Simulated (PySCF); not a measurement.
Species: 2-chlorothiazole, C₃H₂ClNS.
SMILES with atom numbers: `[Cl:1][c:2]1[n:3][cH:4][cH:5][s:6]1` (hydrogens: H7 on C4; H8 on C5)

Cartesian coordinates in Å at the PBE0-D3(BJ)/def2-SVP level; atoms count from 1:
```xyz
8
C3H2ClNS angstrom
Cl     2.9552    0.1739    0.5865
C      1.2781    0.0827    0.2706
N      0.6936   -0.9341   -0.2623
C     -0.6470   -0.7025   -0.3848
C     -1.0856    0.5124    0.0630
S      0.2435    1.4208    0.6720
H     -1.2872   -1.4715   -0.8198
H     -2.0984    0.9120    0.0675
```

Computed, not measured: core-valence-separated Tamm–Dancoff BHandHLYP/aug-pcX-1 (pcseg-1 on H, def2-SVPD on Cl, def2-SVPD on S) in PySCF, non-relativistic, gas phase, PBE0-D3(BJ)/def2-SVP geometry. No empirical shift is added; at this level the pattern usually sits a few eV under experiment.

The lowest roots of each edge with f over 0.003 (five at most, numbered afresh; weaker and dark ones are left out), with transition dipoles (au) in the frame of the coordinates:

| root | edge | E (eV) | f | μx | μy | μz |
| --- | --- | --- | --- | --- | --- | --- |
| 1 | C | 283.48 | 0.0562 | 0.0135 | 0.0350 | -0.0817 |
| 2 | C | 283.87 | 0.0606 | -0.0139 | -0.0363 | 0.0849 |
| 3 | C | 284.94 | 0.0689 | -0.0149 | -0.0387 | 0.0903 |
| 4 | C | 285.73 | 0.0387 | 0.0457 | 0.0508 | 0.0294 |
| 5 | C | 286.32 | 0.0079 | 0.0051 | 0.0130 | -0.0306 |
| 6 | N | 397.05 | 0.0561 | -0.0114 | -0.0296 | 0.0691 |
| 7 | N | 400.27 | 0.0068 | -0.0039 | -0.0103 | 0.0239 |
| 8 | N | 401.04 | 0.0094 | 0.0131 | 0.0249 | 0.0129 |

Task: What is the unit vector of the normal of the molecular plane, and which share of each root's |μ|² lies along it?

Result: (0.15, 0.39, -0.91), up to sign.

```tsv
root	core hole on	share along it	final orbital under reflection in the plane
1	C5	1.00	odd
2	C4	1.00	odd
3	C2	1.00	odd
4	C5	0.00	even
5	C4	1.00	odd
6	N3	1.00	odd
7	N3	1.00	odd
8	N3	0.00	even
```

The 1s orbitals of atoms in the plane are even under the reflection, so light polarised along the normal reaches odd orbitals alone (the out-of-plane π set) and light polarised in the plane even ones.

Task: For fixed molecules, how does the intensity of root 1 change when the electric field is turned 45° away from the normal of the molecular plane?

Result: Intensity goes as (E·μ)², and μ lies along that direction, so it falls to cos²45° = 0.50 of its maximum; it vanishes at 90°.

Task: Molecules are fixed in this frame and the field points along z. What effective strengths 3 f cos²θ do the roots have (θ between field and μ)?

Result: root 1 (C5): 0.139, root 2 (C4): 0.150, root 3 (C2): 0.171, root 4 (C5): 0.018, root 5 (C4): 0.020, root 6 (N3): 0.139, root 7 (N3): 0.017, root 8 (N3): 0.005. Root 3 is the strongest. Averaged over all orientations cos²θ is 1/3, which gives f back.

The PySCF run behind this (8 atoms in its input) needed 18 s on one thread (processor not recorded).
